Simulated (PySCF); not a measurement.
PySCF input (CCSD(T)/cc-pVDZ):

```python
from pyscf import gto, scf, mp, cc as ccmod

mol = gto.M(
    atom='''
    C    -0.54485347   -0.18957903   -0.22701755
    S    -0.40849046   -0.11078193    1.39034889
    S     0.61281051    0.18187407   -1.30521731
    ''',
    basis='cc-pvdz',
    charge=0,
    spin=2,
    verbose=4,
)

mf = scf.UHF(mol)
mf.conv_tol = 1e-10
mf.max_cycle = 100
mf.kernel()
mo, _, stable, _ = mf.stability(return_status=True)
if not stable:
    mf.kernel(mf.make_rdm1(mo, mf.mo_occ))
mp2 = mp.MP2(mf, frozen=11).run()
cc = ccmod.CCSD(mf, frozen=11)
cc.max_cycle = 100
cc.kernel()
et = cc.ccsd_t()
print(f'E(CCSD(T)) = {cc.e_tot + et:.9f}')
```

End of the output:

```
Extra cycle  E= -832.855793802746  delta_E= -6.59e-12  |g|= 1.06e-06  |ddm|= 2.84e-06
converged SCF energy = -832.855793802746  <S^2> = 2.026083  2S+1 = 3.0173385
uhf_internal: lowest eigs of H = [0.02231173 0.1140192  0.15533898]
<class 'pyscf.scf.uhf.UHF'> wavefunction is stable in the internal stability analysis

******** <class 'pyscf.mp.ump2.UMP2'> ********
nocc = (np.int64(9), np.int64(7)), nmo = (39, 39)
frozen orbitals 11
E(UMP2) = -833.202896333898  E_corr = -0.347102531151352
E(SCS-UMP2) = -833.188775631033  E_corr = -0.332981828287071
E_corr(same-spin) = -0.0963937028014064
E_corr(oppo-spin) = -0.250708828349946

******** <class 'pyscf.cc.uccsd.UCCSD'> ********
CC2 = 0
CCSD nocc = (np.int64(9), np.int64(7)), nmo = (39, 39)
frozen orbitals 11
max_cycle = 100
direct = 0
conv_tol = 1e-07
conv_tol_normt = 1e-06
diis_space = 6
diis_start_cycle = 0
diis_start_energy_diff = 1e+09
Init t2, MP2 energy = -0.347102536978043
Init E_corr(UCCSD) = -0.347102536979594
cycle = 1  E_corr(UCCSD) = -0.360187979993069  dE = -0.013085443  norm(t1,t2) = 0.111062
cycle = 2  E_corr(UCCSD) = -0.373800894535844  dE = -0.0136129145  norm(t1,t2) = 0.0385581
cycle = 3  E_corr(UCCSD) = -0.375187154460715  dE = -0.00138625992  norm(t1,t2) = 0.0254103
cycle = 4  E_corr(UCCSD) = -0.378933436719906  dE = -0.00374628226  norm(t1,t2) = 0.0143756
cycle = 5  E_corr(UCCSD) = -0.378623307828935  dE = 0.000310128891  norm(t1,t2) = 0.00479945
cycle = 6  E_corr(UCCSD) = -0.378538202845884  dE = 8.51049831e-05  norm(t1,t2) = 0.00169933
cycle = 7  E_corr(UCCSD) = -0.378624901939385  dE = -8.66990935e-05  norm(t1,t2) = 0.000681098
cycle = 8  E_corr(UCCSD) = -0.378619829227062  dE = 5.07271232e-06  norm(t1,t2) = 0.000203388
cycle = 9  E_corr(UCCSD) = -0.378617543141552  dE = 2.28608551e-06  norm(t1,t2) = 9.81099e-05
cycle = 10  E_corr(UCCSD) = -0.378617461404245  dE = 8.17373074e-08  norm(t1,t2) = 4.16886e-05
cycle = 11  E_corr(UCCSD) = -0.378617820217688  dE = -3.58813443e-07  norm(t1,t2) = 2.3367e-05
cycle = 12  E_corr(UCCSD) = -0.378617786984537  dE = 3.32331507e-08  norm(t1,t2) = 9.50516e-06
cycle = 13  E_corr(UCCSD) = -0.378617366831614  dE = 4.20152923e-07  norm(t1,t2) = 3.44607e-06
cycle = 14  E_corr(UCCSD) = -0.378617300361298  dE = 6.64703164e-08  norm(t1,t2) = 1.69782e-06
cycle = 15  E_corr(UCCSD) = -0.378617287614683  dE = 1.2746614e-08  norm(t1,t2) = 6.7907e-07
UCCSD converged
E(UCCSD) = -833.234411090361  E_corr = -0.3786172876146835
UCCSD(T) correction = -0.017820828307604
E(CCSD(T)) = -833.252231919
```

This is an excited triplet: at this geometry the singlet lies 1.06 eV lower at RI-MP2/CBS(aug-cc-pV(T+d)Z,aug-cc-pV(Q+d)Z)+[CCSD(T)-MP2]/aug-cc-pV(T+d)Z.
